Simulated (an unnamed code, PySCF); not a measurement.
Species: aluminum atom, Al, net charge 0, doublet state.

Wanted: ionisation energy (to the singlet state of charge +1; each state is the SCF solution reached for its spin), in eV. Correlated levels leave the core frozen unless marked. Open shells are spin-unrestricted. No spin-orbit coupling. No relativistic terms. Basis-set limits of correlation are two-point, X^-3; Hartree-Fock from the larger set. The bracket is a focal-point correction in the basis named.

Measured: 5.99 eV (NIST ASD by pymatgen's periodic table); it holds spin-orbit and relativistic effects, which these rows lack, and core correlation, which the frozen-core levels lack.

```
level                                                                      program  ionisation energy (eV)  error against measurement
-------------------------------------------------------------------------  -------  ----------------------  -------------------------
HF/def2-QZVPPD                                                             unnamed                    5.61                      -0.38
M06-2X/def2-TZVPD                                                            PySCF                    5.75                      -0.24
B2PLYP/def2-TZVPD                                                          unnamed                    5.88                      -0.11
MP2/aug-cc-pV(T+d)Z                                                        unnamed                    5.82                      -0.17
MP2/aug-cc-pVTZ                                                            unnamed                    5.82                      -0.17
MP2/aug-cc-pV(Q+d)Z                                                        unnamed                    5.85                      -0.14
RI-MP2/aug-cc-pVTZ                                                         unnamed                    5.82                      -0.17
RI-MP2/aug-cc-pV(Q+d)Z                                                     unnamed                    5.85                      -0.14
RI-MP2/aug-cc-pVQZ                                                         unnamed                    5.85                      -0.14
RI-MP2/def2-TZVPPD                                                         unnamed                    5.81                      -0.18
RI-MP2/def2-QZVPPD                                                         unnamed                    5.85                      -0.14
RI-MP2/CBS(def2-TZVPPD,def2-QZVPPD)                                        unnamed                    5.87                      -0.12
SCS-MP2/aug-cc-pVDZ                                                        unnamed                    5.73                      -0.26
SCS-MP2/def2-TZVPPD                                                        unnamed                    5.80                      -0.19
SCS-MP2/aug-cc-pV(Q+d)Z                                                    unnamed                    5.84                      -0.15
CCSD/aug-cc-pVQZ                                                           unnamed                    5.93                      -0.06
CCSD(T)/aug-cc-pV(T+d)Z                                                    unnamed                    5.95                      -0.04
CCSD(T)/aug-cc-pVQZ                                                        unnamed                    5.97                      -0.02
RI-MP2/CBS(aug-cc-pV(T+d)Z,aug-cc-pV(Q+d)Z)+[CCSD(T)-MP2]/aug-cc-pV(T+d)Z  unnamed                    5.99                       0.00
RI-MP2/CBS(def2-TZVPPD,def2-QZVPPD)+[CCSD(T)-MP2]/def2-TZVPPD              unnamed                    5.99                       0.00
CCSD(T)/CBS(aug-cc-pV(T+d)Z,aug-cc-pV(Q+d)Z)                               unnamed                    5.97                      -0.02
```

The unnamed code is a quantum-chemistry and plane-wave program.
